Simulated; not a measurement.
Geometry (Å), basis def2-TZVPD:
```xyz
9

C     -0.01250    -0.16830     1.14391
N      0.06211     0.65090     0.00292
C     -0.01858    -0.15746    -1.14537
H      0.80260    -0.95701     1.22955
H      0.04683     0.42338     2.07234
H     -0.96149    -0.78872     1.23503
H      0.79604    -0.94531    -1.24279
H      0.03584     0.44298    -2.06846
H     -0.96806    -0.77701    -1.23731
```

Output of a run of the program:

```
Functional definition: B2PLYP
integrals: 0.19 GiB planned
1169 factors; integrals over basis functions are off by at most 7.3e-4 eV
mean field: 0.74 GiB planned
mean field evaluation 1: about -3651.3352 eV, gradient 2.6e1 eV
mean field evaluation 2: about -3651.3350 eV, gradient 2.6e1 eV
mean field evaluation 4: about -3653.0433 eV, gradient 4.9e0 eV
mean field evaluation 8: about -3653.0928 eV, gradient 3.4e-1 eV
mean field evaluation 16: about -3653.0931 eV, gradient 2.6e-5 eV
mean field -3653.09308081 eV, -134.2486945645 hartree, gradient 1.3e-6 eV, S^2 0.000000; 0 other end points of the search recorded, 0 dependent functions left out
3 core orbitals not correlated
reference -3653.09323971 eV, -134.2487004038 hartree; 10, 10 occupied and 152, 152 virtual orbitals, 1169 factors
second order -19.43727038 eV of doubles, -0.00000000 eV of singles
Total energy: -3658.34130271 eV, -134.4415631619 hartree
```

**Question.** Write an input that produces this run.

**Answer.** One answer among several that fit: 
Input:
```yaml
crystal:
  periodic: [false, false, false]
  atoms:
    - {symbol: C, position_ang: [-0.01250278, -0.16829834, 1.14391076]}
    - {symbol: N, position_ang: [0.06210633, 0.65089648, 0.00291556]}
    - {symbol: C, position_ang: [-0.01858037, -0.15746407, -1.14536995]}
    - {symbol: H, position_ang: [0.80260144, -0.95701479, 1.22954715]}
    - {symbol: H, position_ang: [0.04682900, 0.42338074, 2.07234418]}
    - {symbol: H, position_ang: [-0.96149308, -0.78871542, 1.23502697]}
    - {symbol: H, position_ang: [0.79603786, -0.94531417, -1.24279419]}
    - {symbol: H, position_ang: [0.03583597, 0.44297756, -2.06846351]}
    - {symbol: H, position_ang: [-0.96805666, -0.77701480, -1.23731438]}
basis:
  gaussian:
    orbitals: def2-TZVPD
hamiltonian:
  xc: {name: B2PLYP}
total_charge: -1
magnetization: {spin_polarized: false}
correlation: {electrons: outside_noble_gas}
```
